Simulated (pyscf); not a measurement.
`[CH]#[CH]` + `[CH4]` -> `[CH2]=[CH][CH3]`, an addition across a multiple bond or ene-type step (singlet surface; C–H broken, C–C, C–H formed). Single points on ωB97X-D3(BJ)/def2-SVP structures (PySCF, gas phase). Correlated levels are frozen-core, on RHF or UHF. ΔMP2 is the change of the MP2 total energy from the triple- to the quadruple-zeta basis. Energies in kcal/mol from the separated reactants.

Small-basis levels: PySCF, no dispersion term, spherical d functions. AM1 to PM7: differences of heats of formation from MOPAC. GFN2-xTB: tblite. Cost: rough CPU time at the saddle relative to B3LYP/6-31G*, from one job on a shared machine.

```csv
level,barrier,reaction energy,cost
HF/3-21G,103.4,-32.5,0.05
SVWN5/6-31G*,61.8,-53.7,0.7
BP86/6-31G*,71.7,-41.7,1
PBE/6-31G*,69.9,-44.1,1
B3LYP/3-21G,86.8,-36.8,0.7
B3LYP/LANL2DZ,84.7,-37.3,0.9
M06-2X/6-31G*,82.0,-41.0,3
GFN2-xTB,71.4,-38.3,–
AM1,96.4,-39.2,–
PM3,100.4,-31.4,–
PM6,85.5,-39.7,–
PM7,89.4,-39.4,–
CCSD(T)/def2-TZVPP + ΔMP2(QZVPP),82.0,-35.7,–
```

Against the last row the barrier runs from -20.2 (SVWN5/6-31G*) to +21.4 kcal/mol (HF/3-21G). CCSD(T)/def2-TZVPP + ΔMP2(QZVPP) has limits of its own. At the saddle there is also a short C–H contact that neither side keeps. One saddle was located; it need not be the lowest between these sides. The CCSD(T) − MP2 part came from the unnamed code, without density fitting, on the same reference.
